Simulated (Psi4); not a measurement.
**C2H5B+ (SMILES B[CH+][CH2]): UBOP/cc-pCVDZ (ZORA, density fitting)**

Aim: the electrostatic solvation energy at fixed shape (ddCOSMO, dimethylsulfoxide) of C2H5B+ at UBOP/cc-pCVDZ (ZORA, density fitting), from 2 runs. The job is set up through an ASE script.

The calculation is run with Psi4 1.11.

### 1 The structure to begin with

C2H5B+ has 8 atoms, charge +1, and is taken as a doublet. SMILES: `B[CH+][CH2]`. Geometry: relaxed at GFN2-xTB. This is one conformer, not always the lowest.

Bond lengths: B1–C2 1.512 Å, C2–C3 1.337 Å, B1–H4 1.176 Å, B1–H5 1.167 Å, C2–H6 1.102 Å, C3–H7 1.085 Å, C3–H8 1.087 Å. Angles: B1–C2–C3 135.1°, B1–C2–H6 106.7°, C3–C2–H6 118.1°, C2–B1–H4 115.3°, C2–B1–H5 127.0°, C2–C3–H7 122.9°, C2–C3–H8 122.6°, H4–B1–H5 117.6°, H7–C3–H8 114.4°.

### 2 The energy at UBOP/cc-pCVDZ (ZORA, density fitting)

Contents of c2h5b.xyz:

```xyz
8
C2H5B
B     -0.894150     0.775980    -0.610660
C      0.137510     0.177030     0.318180
C      0.827730    -0.967230     0.355970
H     -1.996510     0.402290    -0.443950
H     -0.718060     1.598940    -1.419310
H      0.365890     0.945590     1.074650
H      0.469990    -1.887060    -0.094730
H      1.807600    -1.045530     0.819850
```

Contents of run_ase.py:

```python
import numpy as np
from ase.calculators.psi4 import Psi4
from ase.io import read

atoms = read('c2h5b.xyz')
calc = Psi4(atoms=atoms, method='bop', basis='cc-pCVDZ', memory='1600MB', num_threads=1, charge=1, multiplicity=2, label='calc', reference='uks')
calc.psi4.set_options({'relativistic': 'zora'})
atoms.calc = calc

print(f'energy: {atoms.get_potential_energy():.6f} eV')
```

The run is started by

```
python run_ase.py
```

calc.dat:

```text
[...]
  Running in c1 symmetry.
[...]
  Nuclear repulsion =   57.848903646416005
[...]
  Multiplicity = 2
[...]
  Nalpha       = 11
  Nbeta        = 10
[...]
    Number of basis functions: 79
[...]
   @DF-UKS iter   1:  -103.51448363076375   -1.39706e-01   6.44755e-03 ADIIS/DIIS
[...]
   @DF-UKS iter   9:  -103.66842735957715   -9.84066e-08   7.86108e-07 DIIS
[...]
   @S^2 Observed:                7.526095301E-01
[...]
    Orbital Energies [Eh]
    ---------------------
    Alpha Occupied:
       1A    -10.224017     2A    -10.214024     3A     -6.798425
       4A     -0.981828     5A     -0.807147     6A     -0.699098
       7A     -0.670500     8A     -0.620022     9A     -0.575981
      10A     -0.553512    11A     -0.490003
    Alpha Virtual:
      12A     -0.326000    13A     -0.300593    14A     -0.141422
      15A     -0.118384    16A     -0.082332    17A     -0.068855
      18A     -0.034823    19A      0.004896    20A      0.024477
      21A      0.037892    22A      0.108584    23A      0.115558
      24A      0.153700    25A      0.161220    26A      0.220621
[...]
  @DF-UKS Final Energy:  -103.66842735957715
   => Energetics <=
    Nuclear Repulsion Energy =             57.8489036464160051
    One-Electron Energy =                -246.4894741700763348
    Two-Electron Energy =                 101.3849690298732895
    DFT Exchange-Correlation Energy =     -16.4128258657901043
    Empirical Dispersion Energy =           0.0000000000000000
    VV10 Nonlocal Energy =                  0.0000000000000000
    Total Energy =                       -103.6684273595771515
[...]
 Multipole Moments:
 ------------------------------------------------------------------------------------
     Multipole            Electronic (a.u.)      Nuclear  (a.u.)        Total (a.u.)
 ------------------------------------------------------------------------------------
 L = 1.  Multiply by 2.5417464519 to convert [e a0] to [Debye]
 Dipole X            :         -0.5110987            0.6306282            0.1195295
 Dipole Y            :          0.5498642           -0.6404347           -0.0905705
 Dipole Z            :         -0.2645797            0.4013734            0.1367936
 Magnitude           :                                                    0.2029847
[...]
```

The script printed:

```text
energy: -2820.961595 eV
```

Run time: 19 s. Hardware: 1 thread of AMD EPYC 9R45 (Zen 5), shared host; peak memory 0.86 GiB.

### 3 A single-point energy at UBOP/cc-pCVDZ (ZORA, density fitting, ddCOSMO dimethylsulfoxide)

c2h5b.xyz is that of step 2.

Contents of run_ase.py:

```python
import numpy as np
from ase.calculators.psi4 import Psi4
from ase.io import read

mol = read('c2h5b.xyz')
calc = Psi4(atoms=mol, method='bop', basis='cc-pCVDZ', memory='1600MB', num_threads=1, charge=1, multiplicity=2, label='c2h5b', reference='uks')
calc.psi4.set_options({'relativistic': 'zora', 'ddx': True, 'ddx_model': 'cosmo', 'ddx_solvent': 'dimethylsulfoxide', 'ddx_radii_set': 'uff'})
mol.calc = calc

print(f'energy: {mol.get_potential_energy():.6f} eV')
```

The run is started by

```
python run_ase.py
```

c2h5b.dat:

```text
[...]
  Running in c1 symmetry.
[...]
  Nuclear repulsion =   57.848903646416005
[...]
  Multiplicity = 2
[...]
  Nalpha       = 11
  Nbeta        = 10
[...]
    Number of basis functions: 79
[...]
   @DF-UKS iter   1:  -103.60521216669510   -2.30390e-01   6.46064e-03 ADIIS/DIIS
[...]
   @DF-UKS iter   9:  -103.76073382526724   -2.21854e-08   3.52812e-07 DIIS
[...]
   @S^2 Observed:                7.525723931E-01
[...]
    Orbital Energies [Eh]
    ---------------------
    Alpha Occupied:
       1A    -10.042094     2A    -10.031998     3A     -6.619560
       4A     -0.798587     5A     -0.624447     6A     -0.517116
       7A     -0.487705     8A     -0.439385     9A     -0.394419
      10A     -0.374122    11A     -0.308273
    Alpha Virtual:
      12A     -0.144339    13A     -0.119184    14A      0.042053
      15A      0.061364    16A      0.095247    17A      0.101982
      18A      0.135890    19A      0.172818    20A      0.204017
      21A      0.217422    22A      0.287662    23A      0.296605
      24A      0.335083    25A      0.346084    26A      0.403083
[...]
  @DF-UKS Final Energy:  -103.76073382526724
   => Energetics <=
    Nuclear Repulsion Energy =             57.8489036464160051
    One-Electron Energy =                -246.3926618474252450
    Two-Electron Energy =                 101.2885889100632397
    DFT Exchange-Correlation Energy =     -16.4125982112100992
    Empirical Dispersion Energy =           0.0000000000000000
    VV10 Nonlocal Energy =                  0.0000000000000000
    DD Solvation Energy =                 -0.0929663231111402
    Total Energy =                       -103.7607338252672378
[...]
 Multipole Moments:
 ------------------------------------------------------------------------------------
     Multipole            Electronic (a.u.)      Nuclear  (a.u.)        Total (a.u.)
 ------------------------------------------------------------------------------------
 L = 1.  Multiply by 2.5417464519 to convert [e a0] to [Debye]
 Dipole X            :         -0.3853781            0.6306282            0.2452501
 Dipole Y            :          0.4721538           -0.6404347           -0.1682808
 Dipole Z            :         -0.1536396            0.4013734            0.2477337
 Magnitude           :                                                    0.3870892
[...]
```

On the terminal:

```text
energy: -2823.473382 eV
```

It took 22 s on 1 thread of AMD EPYC 9R45 (Zen 5), shared host; peak memory 0.88 GiB.

### 4 Results

At UBOP/cc-pCVDZ (ZORA, density fitting):

| quantity | value |
| --- | --- |
| gas phase: total energy | -103.66843 Eh |
| gas phase: HOMO energy (highest over α and β) | -13.33 eV |
| gas phase: LUMO energy (lowest over α and β) | -12.40 eV |
| gas phase: ⟨S²⟩ | 0.753 |
| ddCOSMO, dimethylsulfoxide: total energy | -103.76073 Eh |
| ddCOSMO, dimethylsulfoxide: HOMO energy (highest over α and β) | -8.39 eV |
| ddCOSMO, dimethylsulfoxide: LUMO energy (lowest over α and β) | -7.42 eV |
| ddCOSMO, dimethylsulfoxide: solvent term in the energy | -244.1 kJ/mol |
| ddCOSMO, dimethylsulfoxide: ⟨S²⟩ | 0.753 |
| energy change from gas to solvent at fixed shape | -2.512 eV |

What this shows: The solvent model (ddCOSMO, dimethylsulfoxide) lowers the energy by 2.51 eV (−58 kcal/mol) at the same shape. It holds the electrostatic part alone, without cavity or dispersion terms.
